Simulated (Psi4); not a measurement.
**BH2OF (SMILES OBF): a first try and a second**

Aim: energy and gradient of BH2OF at OMP2/6-31G* (density fitting, density fitting for correlation, Cartesian functions).

Program for the calculation: Psi4 1.11.

4 further runs of the same task are left out: 4 set aside as unsound or not needed.

### Step 1. The molecule

BH2OF has 5 atoms, charge 0, and is taken as a singlet. As SMILES, `OBF`. The coordinates come from a PBE0-D4/def2-TZVP relaxation. This is one conformer, not always the lowest.

Bond lengths: O1–B2 1.344 Å, B2–F3 1.332 Å, O1–H4 0.963 Å, B2–H5 1.192 Å. Angles: O1–B2–F3 120.3°, O1–B2–H5 120.1°, F3–B2–H5 119.6°, B2–O1–H4 113.4°.

### Step 2. The input as first written

bfh2o.py reads:

```python
import psi4

psi4.set_memory(1600000000)
psi4.set_num_threads(1)
psi4.set_output_file('run.log', False)

molecule = psi4.geometry("""
0 1
O     -0.965400     0.157400     0.156900
B      0.365000    -0.030200     0.201100
F      1.039200    -0.323700    -0.909500
H     -1.337200     0.057400    -0.725800
H      0.948300     0.065400     1.236000
units bohr
""")

psi4.set_options({
    'basis': '6-31G*',
    'reference': 'rhf',
    'scf_type': 'df',
    'mp2_type': 'df',
    'maxiter': 60,
})

e, wfn = psi4.gradient("omp2", molecule=molecule, return_wfn=True)
print('gradient / Eh bohr^-1')
print(e.np.round(6))
print(f'energy = {wfn.energy():.10f} Eh')
```

Command:

```bash
$ python bfh2o.py
```

run.log:

```text
[...]
  Running in c1 symmetry.
[...]
  Nuclear repulsion =  121.463642211144474
[...]
  Multiplicity = 1
[...]
  Nalpha       = 12
  Nbeta        = 12
[...]
    Number of basis functions: 49
[...]
   @DF-RHF iter   1:  -195.06283412719233    6.72483e+00   2.11755e-02 ADIIS/DIIS
[...]
   @DF-RHF iter  13:  -195.36793984671971    2.84217e-13   5.11463e-11 DIIS
[...]
    Orbital Energies [Eh]
    ---------------------
    Doubly Occupied:
       1A    -26.299456     2A    -20.531729     3A     -7.948680
       4A     -1.964558     5A     -1.701918     6A     -1.125446
       7A     -1.104359     8A     -1.028493     9A     -0.811529
      10A     -0.622224    11A     -0.510056    12A     -0.404451
[...]
  @DF-RHF Final Energy:  -195.36793984671971
   => Energetics <=
    Nuclear Repulsion Energy =            121.4636422111444745
    One-Electron Energy =                -505.5573668283019515
    Two-Electron Energy =                 188.7257847704377696
    Total Energy =                       -195.3679398467197075
[...]
 Multipole Moments:
 ------------------------------------------------------------------------------------
     Multipole            Electronic (a.u.)      Nuclear  (a.u.)        Total (a.u.)
 ------------------------------------------------------------------------------------
 L = 1.  Multiply by 2.5417464519 to convert [e a0] to [Debye]
 Dipole X            :          0.6781695           -0.8968431           -0.2186737
 Dipole Y            :         -0.3198356            0.2374210           -0.0824146
 Dipole Z            :         -1.2576617            0.6037498           -0.6539118
 Magnitude           :                                                    0.6944142
[...]
	Warning: cc_lambda option is changed to TRUE
	For this residual convergence, default PCG convergence is:     1.00e-07
[...]
	DF-MP2 Total Energy (a.u.)         :  -195.74882918494353
[...]
	DF-MP2 Total Energy (a.u.)         :  -195.75218706024654
[...]
	DF-OMP2 Total Energy (a.u.)        :  -195.75218706026513
[...]
```

On the terminal:

```text
gradient / Eh bohr^-1
[[ 4.795868 -1.200783 -2.835591]
 [-1.819475 -0.386899 -3.734477]
 [-3.585706  1.417564  5.087879]
 [ 1.332699  0.285616  2.748144]
 [-0.723386 -0.115498 -1.265955]]
energy = -195.7521870603 Eh
```

Run time: 4.8 s. Hardware: 1 thread of Intel Xeon Platinum 8488C (Sapphire Rapids), shared host; peak memory 0.62 GiB.

### Step 3. Diagnosis

The run finished; that doesn't make the result usable.

The cause is that the coordinates are read in the wrong unit, so the molecule is scaled by the ratio of bohr to ångström. As the program read them, the closest atoms are 0.51 Å apart, against 0.96 Å in the sound input.

### Step 4. The mended input

bfh2o.xyz reads:

```xyz
5
BFH2O
O     -0.965400     0.157400     0.156900
B      0.365000    -0.030200     0.201100
F      1.039200    -0.323700    -0.909500
H     -1.337200     0.057400    -0.725800
H      0.948300     0.065400     1.236000
```

run.py reads:

```python
import psi4

psi4.set_memory('1600 MB')
psi4.set_num_threads(1)
psi4.core.set_output_file('run.log', False)

with open('bfh2o.xyz') as f:
    atoms = ''.join(f.readlines()[2:])
geom = psi4.geometry('0 1\n' + atoms + '')

options = {'basis': '6-31G*', 'reference': 'rhf', 'scf_type': 'df', 'mp2_type': 'df'}
psi4.set_options(options)

e_tot, wfn = psi4.gradient("omp2", return_wfn=True)
print('gradient / Eh bohr^-1')
print(e_tot.np.round(6))
print(f'energy = {wfn.energy():.10f} Eh')
```

Command:

```bash
$ python run.py
```

run.log:

```text
[...]
  Running in c1 symmetry.
[...]
  Nuclear repulsion =   64.275791383112292
[...]
  Multiplicity = 1
[...]
  Nalpha       = 12
  Nbeta        = 12
[...]
    Number of basis functions: 49
[...]
   @DF-RHF iter   1:  -200.18743441457676   -8.33854e-01   8.76204e-03 ADIIS/DIIS
[...]
   @DF-RHF iter  14:  -200.25857426879313    2.55795e-13   7.89043e-11 DIIS
[...]
    Orbital Energies [Eh]
    ---------------------
    Doubly Occupied:
       1A    -26.302608     2A    -20.595300     3A     -7.676690
       4A     -1.608843     5A     -1.384320     6A     -0.793228
       7A     -0.748658     8A     -0.699994     9A     -0.672521
      10A     -0.575915    11A     -0.544140    12A     -0.531325
[...]
  @DF-RHF Final Energy:  -200.25857426879313
   => Energetics <=
    Nuclear Repulsion Energy =             64.2757913831122920
    One-Electron Energy =                -404.8016476695126471
    Two-Electron Energy =                 140.2672820176072435
    Total Energy =                       -200.2585742687931258
[...]
 Multipole Moments:
 ------------------------------------------------------------------------------------
     Multipole            Electronic (a.u.)      Nuclear  (a.u.)        Total (a.u.)
 ------------------------------------------------------------------------------------
 L = 1.  Multiply by 2.5417464519 to convert [e a0] to [Debye]
 Dipole X            :          1.4124272           -1.6947879           -0.2823607
 Dipole Y            :         -0.4640414            0.4486607           -0.0153807
 Dipole Z            :         -1.4654873            1.1409218           -0.3245655
 Magnitude           :                                                    0.4304728
[...]
	Warning: cc_lambda option is changed to TRUE
	For this residual convergence, default PCG convergence is:     1.00e-07
[...]
	DF-MP2 Total Energy (a.u.)         :  -200.69410222261155
[...]
	DF-MP2 Total Energy (a.u.)         :  -200.69999017453156
[...]
	DF-OMP2 Total Energy (a.u.)        :  -200.69999017455709
[...]
```

The script printed:

```text
gradient / Eh bohr^-1
[[ 9.1210e-03 -3.6570e-03 -1.3232e-02]
 [-6.0540e-03 -7.9800e-04 -9.6320e-03]
 [-7.6780e-03  3.0210e-03  1.0811e-02]
 [ 2.4550e-03  1.4670e-03  1.0433e-02]
 [ 2.1560e-03 -3.3000e-05  1.6210e-03]]
energy = -200.6999901746 Eh
```

Wall time 4.5 s (1 thread of Intel Xeon Platinum 8488C (Sapphire Rapids), shared host); peak memory 0.62 GiB.

### Step 5. Summary of results

At OMP2/6-31G* (density fitting, density fitting for correlation, Cartesian functions):

```
                             quantity          value
                         total energy  -200.69999 Eh
  HOMO energy (Hartree–Fock orbitals)      -14.46 eV
  LUMO energy (Hartree–Fock orbitals)        5.03 eV
HOMO–LUMO gap (Hartree–Fock orbitals)       19.49 eV
                   correlation energy     -441.4 mEh
             largest force on an atom     0.848 eV/Å
```

In words: The first attempt's energy was +134.637 eV off this one. The largest force is 0.85 eV/Å: the shape isn't a stationary point for this species at this level.
